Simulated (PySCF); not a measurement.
1-chloro-2-methylpropene, C4H7Cl.
SMILES: `CC(C)=CCl`

Jobs on this species (12 atoms, 48 electrons) with PySCF (density fitting). Hardware of each: one thread of an Intel Xeon Platinum 8375C at 2.90 GHz, shared host. Other jobs ran on the host; a repeat could differ by tens of per cent or more. Peak memory is the resident size of the whole Python process, interpreter and libraries included.

| level and settings | work | basis functions | SCF cycles | wall time | peak memory |
| --- | --- | --- | --- | --- | --- |
| WP04/pcSseg-2 | shieldings | 285 | ? | ? | ? |
| PBE0-D3(BJ)/def2-SVP, grid level 1 | geometry optimisation from an MMFF94s start shaken at random | 109 | 62 | 32 s | 0.45 GiB |
| PBE0/pcSseg-1 | shieldings, charges and field gradients | 127 | 13 | 13 s | 0.66 GiB |
| CAM-B3LYP/def2-SVPD | 10 singlets by full TDDFT, 4 Tamm–Dancoff triplets, polarisability, ΔSCF ions | 163 | 12 | 30 s | 0.76 GiB |
| delta-SCF UKS SCAN, pcX-2 on the ionised atom, pcseg-1 elsewhere, spin-free X2C | ΔSCF core ionisation, 6 holes | 151 | 101 | 52 s | 0.47 GiB |

Task: Fill in the missing figures.

Result: 
- WP04/pcSseg-2; shieldings: 31 s, 1.1 GiB, 15 SCF cycles

Task: What do all jobs in the table cost together?

Result: About 2.6 min; the longest takes about 33 % of that, and about 4 times as long as the shortest.
